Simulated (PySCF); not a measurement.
**C3H3N (Z-propargylimine): levels of theory compared**

We compute a comparison of 6 runs (B3LYP/6-31G*, B2PLYP/def2-SVPD, r2SCAN/def2-SVPD, revPBE/def2-SVPD, wB97M-V/def2-SVPD, wB97X/def2-SVPD) of C3H3N (Z-propargylimine). 

The results are computed with PySCF 2.14.0.

3 further runs of the same task are left out: 3 set aside as unsound or not needed.

## (1) The system as given

C3H3N has 7 atoms, charge 0, and is taken as a singlet. SMILES: `[H]/N=C\C#C`. Geometry: relaxed at GFN2-xTB.

Bond lengths: N2–C3 1.259 Å, C3–C4 1.422 Å, C4–C5 1.202 Å, H1–N2 1.020 Å, C3–H6 1.087 Å, C5–H7 1.050 Å. Angles: N2–C3–C4 126.8°, C3–C4–C5 175.8°, N2–C3–H6 117.4°, C4–C3–H6 115.8°, H1–N2–C3 115.0°, C4–C5–H7 178.0°.

## (2) The energy at B3LYP/6-31G(d) (spherical functions) (run 1)

File calc.py:

```python
# Z-propargylimine
from pyscf import gto, dft

mol = gto.M(
    atom='''
H      0.044290    -1.954900     0.282230
N      0.557780    -1.395890     0.963270
C      0.516640    -0.152270     0.769110
C     -0.160120     0.524450    -0.282190
C     -0.749600     1.017120    -1.206490
H      1.052150     0.481380     1.472140
H     -1.261140     1.480120    -1.998070
''',
    max_memory=1860,
    spin=0,
    charge=0,
    verbose=3,
    basis='6-31g*',
)

ks = dft.RKS(mol)
ks.xc = 'b3lyp'
ks.grids.level = 5
ks.conv_tol = 1e-10
ks.kernel()
if not ks.converged:
    ks = ks.newton().run(ks.mo_coeff, ks.mo_occ)

e_tot = ks.e_tot
print(f'total energy: {e_tot:.8f} hartree')
```

On the command line:

```bash
$ OMP_NUM_THREADS=1 python calc.py
```

What it wrote:

```text
converged SCF energy = -170.767135221148
total energy: -170.76713522 hartree
```

Wall time 11 s (1 thread of Arm Neoverse V1, shared host); peak memory 0.32 GiB.

## (3) A single-point energy at B2PLYP/def2-SVPD (run 2)

File job.py:

```python
from pyscf import gto, dft, mp

mol = gto.M(
    atom='''
H        0.044290      -1.954900       0.282230
N        0.557780      -1.395890       0.963270
C        0.516640      -0.152270       0.769110
C       -0.160120       0.524450      -0.282190
C       -0.749600       1.017120      -1.206490
H        1.052150       0.481380       1.472140
H       -1.261140       1.480120      -1.998070
''',
    basis='def2-svpd',
    max_memory=1860,
    verbose=4,
)

calc0 = dft.RKS(mol)
calc0.xc = '0.53*HF + 0.47*B88, 0.73*LYP'
calc0.conv_tol = 1e-10
calc0.grids.level = 5
calc0.kernel()
if not calc0.converged:
    calc0 = calc0.newton().run(calc0.mo_coeff, calc0.mo_occ)

pt = mp.MP2(calc0, frozen=4).run()
e_tot = calc0.e_tot + 0.27 * pt.e_corr
print('PT2 part  %.8f' % (0.27 * pt.e_corr))
print(f'total energy: {e_tot:.8f} hartree')
```

On the command line:

```bash
$ OMP_NUM_THREADS=1 python job.py
```

What it wrote:

```text
PySCF version 2.14.0

[... 81 lines left out ...]
converged SCF energy = -170.294438413763
[... 1 line left out ...]
******** <class 'pyscf.mp.mp2.RMP2'> ********
nocc = 10, nmo = 100
frozen orbitals 4
E(RMP2) = -170.998725606415  E_corr = -0.704287192651371
E(SCS-RMP2) = -170.983427558934  E_corr = -0.688989145170421
E_corr(same-spin) = -0.180179406936028
E_corr(oppo-spin) = -0.524107785715343
PT2 part  -0.19015754
total energy: -170.48459596 hartree
```

Wall time 21 s (1 thread of Arm Neoverse V1, shared host); peak memory 0.53 GiB.

Runs 3 to 5 aren't shown in full; the table further down has their settings and results.

## (4) A single-point energy at wB97X/def2-SVPD (run 6)

File calc.py:

```python
# Z-propargylimine
from pyscf import gto, dft

system = gto.Mole()
system.atom = [
    ('H', (0.044290, -1.954900, 0.282230)),
    ('N', (0.557780, -1.395890, 0.963270)),
    ('C', (0.516640, -0.152270, 0.769110)),
    ('C', (-0.160120, 0.524450, -0.282190)),
    ('C', (-0.749600, 1.017120, -1.206490)),
    ('H', (1.052150, 0.481380, 1.472140)),
    ('H', (-1.261140, 1.480120, -1.998070)),
]
system.max_memory = 1860
system.verbose = 4
system.spin = 0
system.charge = 0
system.basis = 'def2-svpd'
system.build()

myscf = dft.RKS(system, xc='wb97x')
myscf.conv_tol = 1e-10
myscf.grids.level = 5
myscf.kernel()
if not myscf.converged:
    myscf = myscf.newton().run(myscf.mo_coeff, myscf.mo_occ)

e_final = myscf.e_tot
print('E = %.10f Eh' % e_final)
```

On the command line:

```bash
$ OMP_NUM_THREADS=1 python calc.py
```

What it wrote:

```text
PySCF version 2.14.0

[... 78 lines left out ...]
converged SCF energy = -170.603285161618
E = -170.6032851616 Eh
```

It took 30 s on 1 thread of Arm Neoverse V1, shared host; peak memory 0.53 GiB.

## (5) Overview of the runs

```
run                               level  frozen core orbitals  nlc grid  energy (Eh)  dipole moment (D)  HOMO energy (eV)  LUMO energy (eV)  wall time
  1  B3LYP/6-31G* (spherical functions)                     –         –  -170.767135               2.21             -7.38             -1.30       11 s
  2                    B2PLYP/def2-SVPD                     4         –  -170.484596               2.25             -9.21             -0.13       21 s
  3                    r2SCAN/def2-SVPD                     –         –  -170.547747               2.19             -6.78             -2.44       43 s
  4                    revPBE/def2-SVPD                     –         –  -170.615392               2.12             -6.39             -2.51       19 s
  5                   wB97M-V/def2-SVPD                     –         1  -170.586134               2.20            -10.45              0.58       96 s
  6                     wB97X/def2-SVPD                     –         –  -170.603285               2.23            -10.55              0.60       30 s
```

## (6) What came out

| quantity | value |
| --- | --- |
| run 6: total energy | -170.60329 Eh |
| run 6: dipole moment | 2.23 D |
| run 6: HOMO energy | -10.55 eV |
| run 6: LUMO energy | 0.60 eV |
| run 6: HOMO–LUMO gap | 11.15 eV |

What this shows: The dipole moment (its size) runs from 2.12 D (revPBE/def2-SVPD) to 2.25 D (B2PLYP/def2-SVPD). A double hybrid's value is that of its SCF part. The HOMO–LUMO gap runs from 3.88 eV (revPBE/def2-SVPD) to 11.15 eV (wB97X/def2-SVPD). Totals of different functionals can't be ranked against each other. All runs together took 3.7 min, the longest 96 s.
